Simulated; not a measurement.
Atom: selenium atom, Se, net charge 0, triplet state.

Property: ionisation energy (to the quartet state of charge +1; each state is the SCF solution reached for its spin), in eV. Cores are frozen in the correlated levels unless marked. UHF or UKS for open shells. Spin-orbit coupling is left out. Frozen are the shells of the preceding noble gas and the d and f shells that filled before the atom's block. No relativistic terms. CBS(X,Y): correlation extrapolated as X^-3; Hartree-Fock from the larger set.

Measured: 9.75 eV (NIST ASD by pymatgen's periodic table); it holds spin-orbit and relativistic effects, which these rows lack, and core correlation, which the frozen-core levels lack.

```
level                                 program  ionisation energy (eV)  error against measurement
------------------------------------  -------  ----------------------  -------------------------
wB97X-V/def2-TZVPD                    unnamed                    9.81                       0.06
RI-MP2/aug-cc-pVQZ                    unnamed                    9.38                      -0.37
SCS-MP2/aug-cc-pVTZ                   unnamed                    9.34                      -0.41
SCS-MP2/def2-TZVPPD                   unnamed                    9.31                      -0.44
CCSD/aug-cc-pVQZ                      unnamed                    9.50                      -0.25
CCSD/CBS(aug-cc-pVTZ,aug-cc-pVQZ)     unnamed                    9.57                      -0.18
CCSD/CBS(def2-TZVPPD,def2-QZVPPD)     unnamed                    9.57                      -0.18
CCSD(T)/def2-TZVPPD                   unnamed                    9.39                      -0.36
CCSD(T)/def2-QZVPPD                   unnamed                    9.52                      -0.23
CCSD(T)/CBS(aug-cc-pVTZ,aug-cc-pVQZ)  unnamed                    9.62                      -0.13
```

The program is a code for electronic structure.
